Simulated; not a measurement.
Input:

Input:
```yaml
crystal:
  periodic: [false, false, false]
  atoms:
    - {symbol: C, position_ang: [-0.00000000, -0.00000000, 0.00000000]}
    - {symbol: C, position_ang: [-0.00517784, -0.00003491, 1.30012584]}
    - {symbol: C, position_ang: [0.00517784, 0.00003491, -1.30012584]}
    - {symbol: H, position_ang: [-0.01084802, 0.92621741, 1.86315371]}
    - {symbol: H, position_ang: [-0.00399217, -0.92631746, 1.86313127]}
    - {symbol: H, position_ang: [0.93368018, 0.00347788, -1.85945350]}
    - {symbol: H, position_ang: [-0.91884000, -0.00337783, -1.86683148]}
basis:
  gaussian:
    orbitals: def2-TZVP
hamiltonian:
  xc: {name: r2SCAN}
relax: {f_tol: 0.003, max_steps: 100}
```

### Question
Which total energy does the run end on?

### Answer
-116.62387 Eh (r2SCAN/def2-TZVP). The basis has 117 functions.
